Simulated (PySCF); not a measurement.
## Homolysis of 2-methyl-1-pentene, bond by bond

System: 2-methyl-1-pentene, `C=C(C)CCC` (C6H12). Optimised structure (Å), atoms numbered from 1:
```
C    -1.8642   -1.4497    0.0567
C    -1.2016   -0.3225    0.2599
C    -1.8820    1.0127    0.2752
C     0.2854   -0.3051    0.4818
C     1.0481    0.2451   -0.7285
C     2.5547    0.1854   -0.5101
H    -2.9283   -1.4654   -0.1095
H    -1.3701   -2.4068    0.0499
H    -1.5221    1.6308   -0.5462
H    -1.6644    1.5374    1.2048
H    -2.9588    0.9040    0.1783
H     0.5174    0.3121    1.3540
H     0.6352   -1.3196    0.6823
H     0.7547    1.2804   -0.9105
H     0.7804   -0.3376   -1.6127
H     3.0833    0.5860   -1.3724
H     2.8360    0.7671    0.3656
H     2.8788   -0.8416   -0.3553
```

Energies: HSE06/def2-TZVP (PySCF, density fitting, integration grid level 2) on GFN2-xTB structures. Thermal corrections: GFN2-xTB frequencies, unscaled, ideal gas at 298.15 K and 1 bar, quasi-RRHO entropy.

```tsv
bond	r / Å	radicals	BDE(298 K) / kJ/mol	BDFE / kJ/mol	D₀ / kJ/mol	Dₑ / kJ/mol
C4–C5	1.533	[CH2]C(=C)C + [CH2]C	284	225	278	311
C4–H	1.093	C=C(C)[CH]CC + H•	336	302	330	367
C3–H	1.089	[CH2]C(=C)CCC + H•	348	316	343	379
C5–C6	1.524	[CH2]CC(=C)C + CH3•	357	306	349	386
C2–C4	1.504	C=[C]C + [CH2]CC	379	318	373	405
C2–C3	1.499	C=[C]CCC + CH3•	390	339	383	418
C5–H	1.091	C=C(C)C[CH]C + H•	393	357	386	426
C6–H	1.088	[CH2]CCC(=C)C + H•	406	369	399	439
```

Homolysis to relaxed radicals in the gas phase; the table need not hold every single bond outside rings.

Weakest of these: C4–C5 (284 kJ/mol); highest value: C6–H (406 kJ/mol).

Known limits: the order of C4–H and C3–H, of C3–H and C5–C6, of C2–C4 and C2–C3, of C2–C3 and C5–H and of more pairs is undecided: the gaps lie inside the method's error (some 20 kJ/mol, one structure a species); in free energy C5–C6 and C2–C4 (by 12.2 kJ/mol) differ by less than the method's error (some 20 kJ/mol), so that order is undecided; radicals beside a multiple bond are drawn in one resonance form, and their spin spreads.

Time and hardware: the PySCF run behind this (18 atoms in its input) took 3.7 min (wall time) on one thread of AMD EPYC 9R45, with a peak memory of 0.83 GiB. The host was shared, so the time is rough.
